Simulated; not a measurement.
Born–Oppenheimer molecular dynamics of C2H4S2 (8 atoms, charge 0, multiplicity 1). It starts from a relaxed structure.

The calculation used RKS B3LYP-D4/STO-3G.

| Quantity | Value |
| --- | --- |
| ensemble | NVT, Langevin thermostat |
| time step | 0.5 fs |
| steps asked | 600 |
| set temperature | 300 K |
| friction | 0.02 /fs |
| seed | 837910 |

First frame:

```xyz
8
Properties=species:S:1:pos:R:3
S -1.305 1.450 -0.152
C 0.058 0.670 0.677
C 0.730 -0.467 0.400
S 0.530 -1.650 -0.909
H -1.421 0.514 -1.138
H 0.372 1.241 1.560
H 1.549 -0.747 1.075
H -0.513 -1.012 -1.513
```

(1) What does the run give?

(2) What happens to the structure?

(3) How do temperature and energy run in time?

## Answers

(1) All steps were run.

| Quantity | Value |
| --- | --- |
| steps done | 600 |
| time covered | 300 fs |
| mean temperature over the second half | 315 K |
| spread of the potential energy over the second half | 7.7 meV per atom |
| mean potential energy of the second half above the start | 30.2 meV per atom |

A run of 0.3 ps of so small a system gives no equilibrium averages. Limits of this set-up: minimal basis.

(2) The same pairs are bonded in the first frame and the last. Pairs count as bonded within 1.25 times the sum of covalent radii (0.12 Å more for H–H). Another seed would give other details.

(3) 
```csv
time (fs),T (K),potential energy less start (eV)
0.0,262,0.000
25.0,224,0.179
50.0,262,0.173
75.0,282,0.224
100.0,199,0.217
125.0,170,0.198
150.0,238,0.219
175.0,390,0.199
200.0,261,0.249
225.0,315,0.214
250.0,364,0.211
275.0,289,0.306
300.0,370,0.152
```

The run took 11 min on 1 thread of Arm Neoverse V1 (shared host), peak memory 0.09 GiB.
